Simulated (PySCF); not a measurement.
Compound: C3H3NO.
Numbering: `[cH:1]1[cH:2][n:3][o:4][cH:5]1` (hydrogens: H6 on C1; H7 on C2; H8 on C5)

Computed by this run: PBE0-D3(BJ)/def2-SVP geometry optimisation, gas phase (PySCF); density fitting, grid level 1; the optimiser is geomeTRIC in internal coordinates, started from a GFN2-xTB structure.

Step 0: E = -6682.5659 eV
```
atom  x, y, z in Å  |  force x, y, z in eV/Å
C1      0.0149    0.7791    0.0018   -0.262  -0.374  -0.011
C2      1.0848   -0.1452    0.0361   -0.799  -0.049  -0.029
N3      0.6394   -1.3692    0.0127    0.496  -0.732   0.012
O4     -0.7073   -1.3038   -0.0373   -0.118   0.296   0.001
C5     -1.0849   -0.0243   -0.0435    0.632   0.087   0.021
H6      0.0612    1.8470    0.0094   -0.024   0.690   0.004
H7      2.1374    0.0471    0.0769    0.715   0.051   0.026
H8     -2.1364    0.1787   -0.0807   -0.641   0.031  -0.025
```

Q: Estimate the geometry and energy of step 1. (The exact step hangs on the optimiser's Hessian estimate; all steps are aligned on step 0, rigid shifts and turns removed.)

A: E = -6682.5945 eV, largest force 0.190 eV/Å
```
atom  x, y, z in Å  |  force x, y, z in eV/Å
C1      0.0133    0.7861    0.0020    0.037   0.137   0.001
C2      1.0807   -0.1507    0.0361    0.188   0.028   0.007
N3      0.6487   -1.3833    0.0131   -0.039  -0.002  -0.002
O4     -0.7086   -1.2971   -0.0370   -0.018  -0.033  -0.001
C5     -1.0820   -0.0180   -0.0435   -0.163  -0.072  -0.005
H6      0.0570    1.8730    0.0097   -0.001  -0.060   0.000
H7      2.1564    0.0345    0.0770   -0.084  -0.006  -0.003
H8     -2.1563    0.1649   -0.0819    0.081   0.009   0.002
```

The energy changes by -0.0286 eV. The first-order estimate −F·Δx gives -0.0641 eV and the mean of the old and new forces, exact on a quadratic surface, -0.0289 eV. The step makes an angle of 45° with the force vector and moves no atom by more than 0.026 Å.

What follows is the cost of the whole optimisation. On an Intel Xeon 6975P-C with one thread, no GPU, shared host with 192 logical CPUs at a one-minute load of 26, this took 7.1 s of wall time and 0.40 GiB of memory at its peak.
